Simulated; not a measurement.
Basis-set extrapolation for C$_{2}$H$_{6}$N$_{2}$S, SMILES `NC/N=C/S` (PBE0-D4/def2-TZVP geometry, frozen core). Multiplicity 1, RHF reference.

```csv
,def2-TZVPP,def2-QZVPP
HF,-585.716984,-585.737272
MP2 correlation,-0.922943,-0.988944
CCSD(T) correlation,-1.007172,not run
```

Energies in hartree. Use E(X) = E(∞) + A·exp(−7.88·√X) for Hartree–Fock and E(X) = E(∞) + B·X^(−2.97) for correlation, with X = 3 and 4, and add CCSD(T) minus MP2 of the smaller set to the MP2 limit.

Question: What is the CCSD(T) energy at the basis-set limit?

Answer: HF limit: -585.737272 + (-0.020288) × 0.13774 = -585.74007. MP2 limit: -0.988944 + (-0.066001) × 0.74074 = -1.03783. Higher-order term: -1.007172 − (-0.922943) = -0.08423. Total: -586.86213 hartree, 362.3 kJ/mol below CCSD(T)/def2-TZVPP.

Wall time of a run on this molecule: PBE0-D4/def2-TZVP vibrational analysis, 2.1 min. It ran on 4 threads (processor not recorded). Development build of the program.
